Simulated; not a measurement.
C2H6O, charge -1, doublet, at the geometry of the source list (a state made from the parent by changing its charge; the spin is typed, not shown lowest) (a gas-phase anion, which may not be bound at this level); R2SCAN/6-31G** in the program.

Input for the program:
Input:
```yaml
crystal:
  periodic: [false, false, false]
  atoms:
    - {symbol: C, position_ang: [1.16640000, 0.05490000, -0.08030000]}
    - {symbol: O, position_ang: [-0.03540000, 0.25290000, -0.77830000]}
    - {symbol: C, position_ang: [-1.17010000, -0.02840000, -0.00110000]}
    - {symbol: H, position_ang: [1.26910000, -0.98730000, 0.24800000]}
    - {symbol: H, position_ang: [1.22750000, 0.70680000, 0.80050000]}
    - {symbol: H, position_ang: [1.97150000, 0.29950000, -0.76960000]}
    - {symbol: H, position_ang: [-1.17600000, -1.07450000, 0.33100000]}
    - {symbol: H, position_ang: [-2.03540000, 0.15660000, -0.63370000]}
    - {symbol: H, position_ang: [-1.21760000, 0.61960000, 0.88340000]}
basis:
  gaussian:
    orbitals: 6-31G__.json
hamiltonian:
  xc: r2scan
total_charge: -1
magnetization: {spin_polarized: true, initial_magnetization: 1}
accuracy: high
```
The basis file holds 6-31G** in the JSON format of the Basis Set Exchange.

**Question.** What does the program print? Leave out banner, timings and long lists.

**Answer.** 
```
Functional definition: r2SCAN
1774 factors; integrals over basis functions are off by at most 3.2e-9 eV
mean field evaluation 1: about -4209.5907 eV, gradient 2.0e1 eV
mean field evaluation 2: about -4208.6924 eV, gradient 2.6e1 eV
mean field evaluation 4: about -4211.3415 eV, gradient 1.6e0 eV
mean field evaluation 8: about -4211.3528 eV, gradient 6.4e-2 eV
mean field evaluation 16: about -4211.3529 eV, gradient 6.6e-5 eV
mean field -4211.35286376 eV, -154.7643631858 hartree, gradient 6.9e-8 eV, S^2 0.754953; 0 other end points of the search recorded, 0 dependent functions left out
reference -4211.35286485 eV, -154.7643632258 hartree; 14, 13 occupied and 61, 62 virtual orbitals, 1774 factors
Total energy: -4211.35286485 eV, -154.7643632258 hartree
```
